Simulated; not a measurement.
# Nudged elastic band run: H3OSSi

Input:

```yaml
crystal:
  periodic: [false, false, false]
  atoms:
    - { symbol: O, position_ang: [-0.523204, -1.290453, 0.086456] }
    - { symbol: Si, position_ang: [0.258232, 0.194939, 0.183016] }
    - { symbol: S, position_ang: [-0.870969, 1.90428, -0.412217] }
    - { symbol: H, position_ang: [-0.97116, -1.462256, -0.761318] }
    - { symbol: H, position_ang: [1.446031, 0.300232, -0.753595] }
    - { symbol: H, position_ang: [0.703169, 0.289358, 1.611358] }
magnetization:
  spin_polarized: true
  initial_magnetization: 1
basis:
  gaussian: { orbitals: def2-SVP }
hamiltonian:
  xc: revpbe
  dispersion: d4
neb:
  order_check: false
  images: 7
  f_tol: 0.03
  max_iterations: 60
  final_atoms:
    - { symbol: O, position_ang: [-0.39844966, -1.33996792, -0.73069229] }
    - { symbol: Si, position_ang: [0.69714654, -0.16296506, -0.19473968] }
    - { symbol: S, position_ang: [-0.17384039, 1.68192842, 0.57110212] }
    - { symbol: H, position_ang: [-0.98991039, -1.68494646, -0.03709529] }
    - { symbol: H, position_ang: [1.41305014, 0.2691701, -1.44699759] }
    - { symbol: H, position_ang: [-0.50589723, 1.17288092, 1.79212273] }
  initial_path:
    images:
      - { positions_ang: [[-0.523204, -1.290453, 0.086456], [0.258232, 0.194939, 0.183016], [-0.870969, 1.90428, -0.412217], [-0.97116, -1.462256, -0.761318], [1.446031, 0.300232, -0.753595], [0.703169, 0.289358, 1.611358]] }
      - { positions_ang: [[-0.46831371, -1.32571835, -0.01131], [0.33996245, 0.12358561, 0.17114158], [-0.85214774, 1.81544181, -0.27999322], [-1.02809262, -1.37634695, -0.68908765], [1.49882708, 0.25346684, -0.78645476], [0.55186354, 0.44567105, 1.54940405]] }
      - { positions_ang: [[-0.41342341, -1.3609837, -0.10907599], [0.4216929, 0.05223222, 0.15926717], [-0.83332649, 1.72660362, -0.14776943], [-1.08502524, -1.2904379, -0.61685731], [1.55162316, 0.20670168, -0.81931453], [0.40055808, 0.60198409, 1.4874501]] }
      - { positions_ang: [[-0.35853312, -1.39624905, -0.20684199], [0.50342335, -0.01912118, 0.14739275], [-0.81450523, 1.63776542, -0.01554565], [-1.14195785, -1.20452885, -0.54462696], [1.60441924, 0.15993652, -0.85217429], [0.24925261, 0.75829714, 1.42549614]] }
      - { positions_ang: [[-0.30364282, -1.4315144, -0.30460798], [0.5851538, -0.09047457, 0.13551834], [-0.79568398, 1.54892723, 0.11667813], [-1.19889047, -1.1186198, -0.47239662], [1.65721532, 0.11317135, -0.88503406], [0.09794715, 0.91461018, 1.36354219]] }
      - { positions_ang: [[-0.32734453, -1.40862778, -0.41112906], [0.61315198, -0.10859719, 0.05295383], [-0.64022308, 1.58217753, 0.23028413], [-1.14664545, -1.26020147, -0.36357129], [1.59617403, 0.15217104, -1.02552494], [-0.05301394, 0.97917787, 1.47068733]] }
      - { positions_ang: [[-0.35104624, -1.38574116, -0.51765014], [0.64115017, -0.12671981, -0.02961067], [-0.48476219, 1.61542783, 0.34389012], [-1.09440043, -1.40178313, -0.25474595], [1.53513273, 0.19117073, -1.16601582], [-0.20397504, 1.04374555, 1.57783246]] }
      - { positions_ang: [[-0.37474795, -1.36285454, -0.62417121], [0.66914835, -0.14484244, -0.11217517], [-0.32930129, 1.64867813, 0.45749612], [-1.04215541, -1.5433648, -0.14592062], [1.47409143, 0.23017041, -1.30650671], [-0.35493613, 1.10831323, 1.68497759]] }
      - { positions_ang: [[-0.39844966, -1.33996792, -0.73069229], [0.69714654, -0.16296506, -0.19473968], [-0.17384039, 1.68192842, 0.57110212], [-0.98991039, -1.68494646, -0.03709529], [1.41305014, 0.2691701, -1.44699759], [-0.50589723, 1.17288092, 1.79212273]] }
```

Command:

```bash
$ dft run input.yaml --threads 2 --pin off --max-ram 3072MiB --backend cpu --events-out ev --progress --plain --runs-dir out
```

Output, in part (warnings, iteration lines, the closing report on the highest movable image, with atoms numbered from 0):

```
NEB end point (image 0): max|allowed force component| = 6.919e-3 eV/Å (the criterion of neb.relax_end_points is 1.000e-2)
NEB end point (image 8): max|allowed force component| = 1.198e-2 eV/Å (the criterion of neb.relax_end_points is 1.000e-2)
NEB iter   1: max|band force component| = 1.718e1 eV/Å  barrier→ = 1.6763 eV  barrier← = 1.7015 eV  Δτ_max = 0.2000 Å  (450 SCF iters)
NEB iter   2: max|band force component| = 1.036e0 eV/Å  barrier→ = 0.8877 eV  barrier← = 0.9129 eV  Δτ_max = 0.1306 Å  (248 SCF iters)
NEB iter   3: max|band force component| = 5.377e-1 eV/Å  barrier→ = 0.8733 eV  barrier← = 0.8985 eV  Δτ_max = 0.2000 Å  (241 SCF iters)
NEB iter   4: max|band force component| = 9.168e-1 eV/Å  barrier→ = 0.6911 eV  barrier← = 0.7162 eV  Δτ_max = 0.0979 Å  (244 SCF iters)
NEB iter   5: max|band force component| = 8.110e-1 eV/Å  barrier→ = 0.7018 eV  barrier← = 0.7269 eV  CI = image 4  Δτ_max = 0.0992 Å  (224 SCF iters)
NEB iter   6: max|band force component| = 6.165e-1 eV/Å  barrier→ = 0.8329 eV  barrier← = 0.8580 eV  CI = image 4  Δτ_max = 0.0673 Å  (226 SCF iters)
NEB iter   7: max|band force component| = 5.034e-1 eV/Å  barrier→ = 0.8291 eV  barrier← = 0.8543 eV  CI = image 4  Δτ_max = 0.0300 Å  (221 SCF iters)
NEB iter   8: max|band force component| = 2.310e-1 eV/Å  barrier→ = 0.8291 eV  barrier← = 0.8543 eV  CI = image 4  Δτ_max = 0.0601 Å  (224 SCF iters)
NEB iter   9: max|band force component| = 6.803e-2 eV/Å  barrier→ = 0.8286 eV  barrier← = 0.8538 eV  CI = image 4  Δτ_max = 0.0162 Å  (217 SCF iters)
NEB iter  10: max|band force component| = 3.748e-2 eV/Å  barrier→ = 0.8281 eV  barrier← = 0.8533 eV  CI = image 4  Δτ_max = 0.0071 Å  (209 SCF iters)
NEB iter  11: max|band force component| = 1.992e-2 eV/Å  barrier→ = 0.8281 eV  barrier← = 0.8532 eV  CI = image 4  Δτ_max = 0.0000 Å  (526 SCF iters)
Total energy: -20797.03891332 eV, -764.2770833253 hartree
Atom 0 at    -0.303236    -1.400675    -0.547846 Å, force     0.004196     0.005828     0.001017 eV/Å
Atom 1 at     0.423561     0.024685    -0.037756 Å, force     0.006386     0.002678     0.005299 eV/Å
Atom 2 at    -0.713504     1.784403     0.198299 Å, force     0.001551    -0.005555    -0.001277 eV/Å
Atom 3 at    -1.240961    -1.481416    -0.290466 Å, force    -0.009107    -0.003805    -0.001142 eV/Å
Atom 4 at     1.755980     0.060351    -0.724936 Å, force    -0.002193     0.000894    -0.001786 eV/Å
Atom 5 at     0.120260     0.948752     1.356404 Å, force    -0.000832    -0.000040    -0.002112 eV/Å
Dipole moment:    -0.076368    -0.231311     0.063900 e Å
```

It converged. The profile has 2 maxima (images 1, 4) with wells between them (image 2): this band takes more than one step, which may be the mechanism or a detour left from its start path. A vibrational analysis at the climbing image gives one clearly imaginary mode, 1177i cm⁻¹: a first-order saddle point.

Final band (atoms are numbered from 1 in the order of the input):

| image | path coordinate (Å) | energy (eV) | Si2–H6 (Å) | S3–H6 (Å) |
| --- | --- | --- | --- | --- |
| 0 | 0.00 | 0.00 | 1.50 | 3.03 |
| 1 | 0.54 | 0.03 | 1.51 | 2.94 |
| 2 | 1.09 | 0.00 | 1.52 | 2.86 |
| 3 | 1.63 | 0.23 | 1.55 | 2.28 |
| 4 | 2.18 | 0.83 | 1.70 | 1.65 |
| 5 | 2.60 | 0.39 | 2.05 | 1.39 |
| 6 | 3.02 | 0.04 | 2.47 | 1.36 |
| 7 | 3.44 | -0.01 | 2.66 | 1.36 |
| 8 | 3.86 | -0.03 | 2.68 | 1.36 |

Time of the run: 75 s on 2 threads of Intel(R) Xeon(R) Platinum 8488C (Sapphire Rapids), on a shared host, peak memory 0.16 GiB.
